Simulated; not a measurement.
Input file:

```yaml
crystal:
  periodic: [false, false, false]
  atoms:
    - {symbol: F, position_ang: [0.042286, -0.130266, 0.572951]}
    - {symbol: O, position_ang: [-0.044966, 0.324481, 0.003682]}
    - {symbol: F, position_ang: [-0.004418, -0.142994, -0.576052]}
basis:
  gaussian: {orbitals: cc-pVDZ}
magnetization: {spin_polarized: false}
hamiltonian: {xc: {name: PBE0}}
correlation: {method: bccd_t, electrons: outside_noble_gas}
accuracy: high
output: {forces: true}
```

```sh
$ dft run in.yaml --threads 1 --pin off --events-out ev --progress --plain --max-ram 2393MiB
```

Problem. How does this run end?

Solution. Converged. The input was made wrong on purpose (coordinates in the wrong unit), so the run isn't a sound calculation of what was asked.
```
864 factors; integrals over basis functions are off by at most 2.6e-9 eV
mean field evaluation 1: about -7366.6972 eV, gradient 4.8e1 eV
mean field evaluation 2: about -7366.6765 eV, gradient 4.8e1 eV
mean field evaluation 4: about -7370.1491 eV, gradient 2.0e0 eV
mean field evaluation 8: about -7370.1495 eV, gradient 8.7e-2 eV
mean field evaluation 16: about -7370.1495 eV, gradient 1.2e-6 eV
mean field -7370.14950170 eV, -270.8479985208 hartree, gradient 1.4e-8 eV, S^2 0.000000; 0 other end points of the search recorded, 0 dependent functions left out
3 core orbitals not correlated: weight in the atoms' cores, before any rotation towards them, 1.000 or more for the frozen orbitals, at most 0.000 for the correlated occupied ones
reference -7345.46224195 eV, -269.9407584585 hartree; 10, 10 occupied and 29, 29 virtual orbitals, 864 factors
second order -12.81614575 eV of doubles, -0.10854119 eV of singles
cycle   1  -12.91983310 eV  change    4.5e-3 eV  update   4.1e-2
cycle   2  -13.04630037 eV  change   -1.3e-1 eV  update   1.1e-2
cycle   3  -13.08090319 eV  change   -3.5e-2 eV  update   3.5e-3
cycle   4  -13.07782273 eV  change    3.1e-3 eV  update   6.4e-4
cycle   5  -13.07756224 eV  change    2.6e-4 eV  update   1.9e-4
cycle   6  -13.07759700 eV  change   -3.5e-5 eV  update   4.9e-5
cycle   7  -13.07757623 eV  change    2.1e-5 eV  update   1.1e-5
cycle   8  -13.07757588 eV  change    3.5e-7 eV  update   2.4e-6
cycle   9  -13.07757696 eV  change   -1.1e-6 eV  update   5.5e-7
cycle  10  -13.07757684 eV  change    1.2e-7 eV  update   1.0e-7
cycle  11  -13.07757694 eV  change   -1.0e-7 eV  update   2.8e-8
cycle  12  -13.07757693 eV  change    8.4e-9 eV  update   1.1e-8
cycle  13  -13.07757686 eV  change    7.0e-8 eV  update   7.9e-8
cycle  14  -13.07757682 eV  change    3.9e-8 eV  update   2.0e-8
cycle  15  -13.07757681 eV  change    1.3e-8 eV  update   3.8e-9
cycle  16  -13.07757681 eV  change    1.5e-9 eV  update   1.1e-9
perturbative correction -0.16179204 eV, -0.0059457480 hartree
the calculation of the forces begins
Total energy: -7358.70161080 eV, -270.4272962899 hartree
Atom 0 at     0.042286    -0.130266     0.572951 Å, force    37.253175  -178.892190   293.377399 eV/Å
Atom 1 at    -0.044966     0.324481     0.003682 Å, force   -48.959255   346.702384   -17.726318 eV/Å
Atom 2 at    -0.004418    -0.142994    -0.576052 Å, force    11.706080  -167.810194  -275.651081 eV/Å
Dipole moment:     0.018509    -0.130961     0.007071 e Å
```

The BCCD(T)/cc-pVDZ run behind this (3 atoms in its input) took 20 s on one thread of Intel Xeon at 2.5 GHz. The host was shared with other jobs. The program was a development build.
